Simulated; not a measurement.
`FC(F)C(Cl)Cl` + `CC` → `CCC(Cl)Cl` + `FCF`  (formal exchange of groups at a C–C bond)

Calculated with an electronic-structure code (gas phase, PBE0-D4/def2-TZVP geometries, no zero-point term in ΔE). CCSD(T)/CBS is the MP2 limit (def2-TZVPP, def2-QZVPP) plus CCSD(T) − MP2 in def2-TZVPP, frozen cores. This one scheme is used for every species. Functionals use def2-TZVPP. HSE06 is defined as in plane-wave codes. One conformer a species, not always the lowest.

`FC(F)C(Cl)Cl`:

Cartesian coordinates in Å:
```
F -0.596 -0.173 -1.675
C 0.258 -0.373 -0.651
F 1.459 0.114 -1.024
C -0.236 0.396 0.569
Cl 0.915 0.205 1.888
Cl -1.838 -0.180 1.016
H 0.346 -1.446 -0.454
H -0.308 1.456 0.330
```

`CC`:

Cartesian coordinates in Å:
```
C -0.224 0.468 0.555
C 0.224 -0.468 -0.555
H -0.766 -0.070 1.336
H 0.628 0.962 1.028
H -0.886 1.249 0.174
H 0.766 0.070 -1.336
H -0.628 -0.962 -1.027
H 0.887 -1.249 -0.174
```

`CCC(Cl)Cl`:

Cartesian coordinates in Å:
```
C -0.368 0.515 1.150
C 0.518 -0.312 0.240
C 0.103 -0.344 -1.215
Cl 0.147 1.277 -1.947
Cl -1.507 -1.071 -1.423
H -1.391 0.138 1.152
H -0.390 1.560 0.835
H 0.009 0.478 2.173
H 0.549 -1.352 0.579
H 1.546 0.064 0.263
H 0.781 -0.953 -1.807
```

`FCF`:

Cartesian coordinates in Å:
```
F -0.346 -0.285 1.230
C 0.002 0.069 -0.026
F 0.303 -1.049 -0.723
H -0.850 0.561 -0.502
H 0.891 0.704 0.021
```

```json
{"level": "BLYP-D4", "ΔE (kJ/mol)": "-6.3", "difference from CCSD(T)/CBS": "0.7"}
{"level": "PBE0-D4", "ΔE (kJ/mol)": "-5.1", "difference from CCSD(T)/CBS": "1.9"}
{"level": "HSE06-D4", "ΔE (kJ/mol)": "-5.0", "difference from CCSD(T)/CBS": "2.0"}
{"level": "CAM-B3LYP-D4", "ΔE (kJ/mol)": "-3.2", "difference from CCSD(T)/CBS": "3.8"}
{"level": "revPBE", "ΔE (kJ/mol)": "-1.5", "difference from CCSD(T)/CBS": "5.5"}
{"level": "PBE0", "ΔE (kJ/mol)": "-2.7", "difference from CCSD(T)/CBS": "4.3"}
{"level": "r2SCAN0", "ΔE (kJ/mol)": "-1.7", "difference from CCSD(T)/CBS": "5.3"}
{"level": "LC-ωPBE", "ΔE (kJ/mol)": "-1.7", "difference from CCSD(T)/CBS": "5.3"}
{"level": "HF/def2-SVP", "ΔE (kJ/mol)": "-3.1", "difference from CCSD(T)/CBS": "3.9"}
{"level": "SCS-MP2/def2-QZVPP", "ΔE (kJ/mol)": "-9.2", "difference from CCSD(T)/CBS": "-2.2"}
{"level": "CCSD(T)/CBS", "ΔE (kJ/mol)": "-7.0", "difference from CCSD(T)/CBS": "0"}
```

Largest T1 diagnostic among the species: 0.011.

At CCSD(T), def2-SVP lies +5.9 kJ/mol from the extrapolated value and def2-TZVPP +1.2 kJ/mol. The D4 term adds −4.2 kJ/mol with B3LYP and −2.4 kJ/mol with PBE0; it sums over pairs of atoms, weighted by their polarisabilities, and B3LYP, whose exchange is more repulsive, gets the larger term. Leaving LDA and LC-ωPBE aside and taking each functional with its dispersion term where it has one, the values, not all of them listed here, spread over 7.3 kJ/mol, from revPBE-D4 to B97M-V.

B3LYP here is the variant with VWN-RPA as its local correlation; programs differ in this.

CCSD(T)/CBS has its own doubt, a few kJ/mol and more with outer-core shells, so smaller differences from it don't rank the levels.

Wall-clock times of runs on species here (5 to 11 atoms): revPBE-D4/def2-TZVPP single point (4 runs), 0.4 to 2.1 s each on 2 to 4 threads; PBE0-D4/def2-TZVPP single point (4 runs), 0.45 to 3.3 s each on 2 to 4 threads; LC-wPBE/def2-TZVPP single point (2 runs), 2.5 to 2.7 s each on 4 threads; B97M-V/def2-TZVPP single point (4 runs), 1.3 to 10 s each on 2 to 4 threads; MP2/def2-QZVPP single point (2 runs), 18 to 24 s each on 4 threads; CCSD(T)/def2-QZVPP single point (2 runs), 17 s to 4.8 min each on 2 threads. The processor was Arm Neoverse V1 (where recorded). Some hosts were shared, and the program was a development build.
